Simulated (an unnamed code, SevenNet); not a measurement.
For Zn3P2 (P4₂/nmc, No. 137), the machine-learned potential SevenNet-l3i5 (trained on PBE and PBE+U data) gives:

* **lattice parameter a**: 8.108 Å
* **lattice parameter c**: 11.496 Å

Problem. What does r²SCAN+rVV10 (PAW; the unnamed code) give for the same quantities?

Solution. 
- lattice constant a: 8.000 Å (drops by 1.3 %)
- lattice parameter c: 11.285 Å (falls by 1.8 %)

Changes are worked out from the printed values.

Unless a cell is named, each level is at its own relaxed cell.

Caveats: the relaxation could not lower the start's symmetry, so the cell can be a saddle point above a distorted one (SevenNet-l3i5). The unnamed code's density-functional and Hartree–Fock values are scalar-relativistic unless marked +SOC, with PAW data made under PBE.
